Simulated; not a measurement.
Candidate structures of TaS2, relaxed level by level: 1T (CdI2-type) TaS2 (undistorted form, which takes a superstructure on cooling); TaS2 (R3m, No. 160, 3 atoms in the cell; start mp-10014; a measured phase of this formula has another space group); TaS2 (model structure, started from the HfO2 type, Pca2₁, No. 29, 12 atoms in the cell). Levels: LDA (PAW), PBE (PAW), PBEsol (plane waves, PAW), PBE-D3(BJ) (PAW).

Problem. Rank the structures in energy at 0 K, level by level.

Solution. Lowest: LDA, TaS2 (R3m, No. 160, 3 atoms in the cell; start mp-10014; a measured phase of this formula has another space group); PBE, TaS2 (R3m, No. 160, 3 atoms in the cell; start mp-10014; a measured phase of this formula has another space group); PBEsol, TaS2 (R3m, No. 160, 3 atoms in the cell; start mp-10014; a measured phase of this formula has another space group); PBE-D3(BJ), TaS2 (R3m, No. 160, 3 atoms in the cell; start mp-10014; a measured phase of this formula has another space group). Energies above the lowest of these candidates, meV/atom:

| structure | LDA | PBE | PBEsol | PBE-D3(BJ) |
|---|---|---|---|---|
| TaS2 (R3m, No. 160, 3 atoms in the cell; start mp-10014; a measured phase of this formula has another space group) | 0 | 0 | 0 | 0 |
| 1T (CdI2-type) TaS2 (undistorted form, which takes a superstructure on cooling) | 18 | 20 | 22 | 15 |
| TaS2 (model structure, started from the HfO2 type, Pca2₁, No. 29, 12 atoms in the cell) | 276 | 338 | 298 | 284 |

All these levels agree on the lowest structure.

Started from a measured cell: 1T (CdI2-type) TaS2 (undistorted form, which takes a superstructure on cooling).

Static-lattice energies; unlike cells have unlike k meshes, which leaves some meV/atom of uncertainty, and other structures than these can lie lower.

Note: LDA has no dispersion term either, though it tends to give short spacings of layers, chains or molecules. Note: under PBE the relaxed cell of this layered solid lies over 5 % above the published volume, where the minimum can be shallow. Note: the LDA, PBE and PBEsol cells come from levels without a dispersion term, which matters for the spacing of layers, chains or molecules. Note: the relaxation could not lower the start's symmetry, so the cell can be a saddle point above a distorted one.

A model structure was made by putting elements into a prototype or built by hand; it is no filed structure, need not be a known phase, and can be a saddle point held by its symmetry.

The start mp-10014 is a Materials Project structure. It is the layered 3R polytype, with Ta in trigonal prisms of S, where 1T has octahedra.
